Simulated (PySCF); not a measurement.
Geometries of 3 isomers of C4H9NO, from PBE0-D3(BJ)/def2-SVP geometry optimisation, gas phase in PySCF 2.14.0. One conformer each, no zero-point energy, no frequencies.

Task: Which isomer lies lowest at this level?
A.
```xyz
15
angstrom
C      2.128   -0.275    0.537
C      1.249    0.484   -0.444
N     -0.084   -0.058   -0.560
C     -1.144    0.482    0.105
C     -2.445   -0.275   -0.039
O     -1.050    1.487    0.781
H      1.675   -0.272    1.540
H      2.269   -1.324    0.229
H      3.123    0.190    0.611
H      1.123    1.524   -0.110
H      1.715    0.510   -1.443
H     -0.214   -0.929   -1.056
H     -2.592   -0.907    0.851
H     -3.269    0.449   -0.068
H     -2.484   -0.915   -0.933
```
B.
```xyz
15
angstrom
C     -0.647   -1.321   -0.023
C     -0.063    0.086   -0.178
C     -1.144    1.123   -0.430
C      0.730    0.442    1.078
N      1.980   -0.092    1.134
O      0.273    1.120    1.974
H     -1.321   -1.360    0.847
H     -1.226   -1.602   -0.915
H      0.138   -2.078    0.126
H      0.640    0.077   -1.032
H     -1.724    0.871   -1.331
H     -0.716    2.127   -0.561
H     -1.827    1.171    0.430
H      2.536    0.070    1.964
H      2.370   -0.635    0.379
```
C.
```xyz
15
angstrom
C      1.986   -0.242    0.255
C      0.811    0.712    0.197
O      0.970    1.907    0.365
N     -0.426    0.174   -0.054
C     -0.700   -1.223   -0.247
C     -1.569    1.051   -0.098
H      1.863   -1.002    1.041
H      2.875    0.359    0.477
H      2.139   -0.764   -0.701
H     -1.226   -1.389   -1.204
H      0.221   -1.814   -0.265
H     -1.345   -1.622    0.558
H     -1.219    2.079    0.057
H     -2.298    0.793    0.691
H     -2.081    0.982   -1.073
```

Result: B. That is `CC(C)C(N)=O`, 2.9 kcal/mol below the next.

```json
{"SMILES": "CC(C)C(N)=O", "atoms numbered as above": "[CH3:1][CH:2]([CH3:3])[C:4]([NH2:5])=[O:6]", "E (Eh)": "-287.31298", "relative (kcal/mol)": "0.0", "relative (kJ/mol)": "0.0", "dipole (D)": "3.63"}
{"SMILES": "CCNC(C)=O", "atoms numbered as above": "[CH3:1][CH2:2][NH:3][C:4]([CH3:5])=[O:6]", "E (Eh)": "-287.30829", "relative (kcal/mol)": "2.9", "relative (kJ/mol)": "12.3", "dipole (D)": "3.61"}
{"SMILES": "CC(=O)N(C)C", "atoms numbered as above": "[CH3:1][C:2](=[O:3])[N:4]([CH3:5])[CH3:6]", "E (Eh)": "-287.29639", "relative (kcal/mol)": "10.4", "relative (kJ/mol)": "43.6", "dipole (D)": "3.67"}
```

As drawn, the lowest has an N–H bond, which the highest lacks.

Time and hardware: 3 timed runs behind this (PBE0-D3(BJ)/def2-SVP geometry optimisation; inputs of 15 atoms) took 33 to 56 s of wall time each, on one thread of Intel Xeon at 2.3 GHz (where recorded). Some hosts were shared, so the times are rough.
